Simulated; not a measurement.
**Lattice parameter c of Ga (model structure, started from the lonsdaleite type, P6/mmm, No. 191, flat honeycomb layers stacked directly atop each other; c is that of the primitive cell with 2 atoms) at several levels of theory**

No measured value is used here.

```
level (code)         value (Å)
-------------------  ---------
PBE             2.769
PBEsol          2.709
PBE-D3(BJ)      2.732
```

The program's density-functional and Hartree–Fock values are scalar-relativistic unless marked +SOC, with PAW data made under PBE.

A model structure was made by putting elements into a prototype or built by hand; it is no filed structure, need not be a known phase, and can be a saddle point held by its symmetry.

The program is a quantum-chemistry and plane-wave code.
